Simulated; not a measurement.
Someone proposes this structure and relaxes it. BF3 (intended: SMILES FB(F)F), every atom displaced at random, sigma 0.30 A.

```xyz
4

B      0.2603     0.0202    -0.0233
F     -1.1524    -0.7212    -0.2680
F     -0.3322     1.1461    -0.4570
F      1.2242    -0.4451     0.7483
```
Charge 0, spin multiplicity 1.

Level of theory: PBE-D3(BJ)/def2-TZVP, restricted.

After 5 energy evaluations the energy has fallen by 213.4 kJ/mol and the intended bonds are there. The end point (D3h): minimum.

Final geometry:
```xyz
4

B      0.0000     0.0000     0.0000
F     -0.9978    -0.8536    -0.1796
F     -0.1084     1.2470    -0.4355
F      1.1061    -0.3934     0.6150
```

Bonds are judged by distance (1.2 times the sum of covalent radii, 1.32 for bridging hydrogen, 1.5 where pieces are held stiffly; atoms across a flat four-ring of two O, N, S or halogen bridges, and doubly bridged s-block atoms, are not joined).
